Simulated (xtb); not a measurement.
xtb input:

```bash
xtb mol.xyz --gfn 1 --sp --chrg 0 --uhf 1
```
mol.xyz:
```
11

O      0.09449043     1.42451755    -0.06059503
C      0.00851630     0.10794514     0.29999916
H      0.01843893     0.18276159     1.41082792
C     -1.32105273    -0.53455223    -0.10920181
C      1.23758972    -0.70475548    -0.12059372
H     -1.37542931    -0.60841548    -1.19698145
H      1.27205819    -0.78452879    -1.20876892
H     -2.15753038     0.07068713     0.23842102
H      2.14991182    -0.21584789     0.21924289
H     -1.41178349    -1.53950514     0.30620848
H      1.19809106    -1.71311639     0.29458848
```

Task: What final total energy does it print?

Result: -14.71979 Eh (GFN1-xTB).
